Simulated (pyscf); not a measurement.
`[F][GeH]` [singlet] + `[H][H]` -> `[F][GeH3]`, an insertion (singlet surface; H–H broken, Ge–H, Ge–H formed). PySCF, gas phase, ωB97X-D3(BJ)/def2-SVP geometries. Energies in eV from the separated reactants.

Small-basis levels: PySCF, no dispersion term, spherical d functions. AM1 to PM7: differences of heats of formation from MOPAC, which are fitted to 298 K values and so differ in kind from electronic energies by zero-point and thermal terms. 

```tsv
level	barrier	reaction energy
HF/3-21G	2.15	-1.48
HF/6-31G*+LANL2DZ	2.38	-1.28
SVWN5/6-31G*+LANL2DZ	0.93	-1.49
B3LYP/STO-3G	0.96	-2.73
B3LYP/6-31G*+LANL2DZ	1.60	-1.23
AM1	1.30	-0.89
PM3	0.33	-1.46
ωB97M-D3(BJ)/def2-TZVP	1.42	-1.27
```

Against the last row the barrier runs from -1.10 (PM3) to +0.96 eV (HF/6-31G*+LANL2DZ). ωB97M-D3(BJ)/def2-TZVP has limits of its own. The same reactants can also swap a hydrogen atom over a lower saddle, which gives back F–GeH [singlet] + H₂ (barrier +0.66 eV at ωB97M-D3(BJ)/def2-TZVP, against +1.42 eV here). This is the saddle that the search found; another between the same sides may lie lower. In the def2 sets elements up to Kr have no core potential.
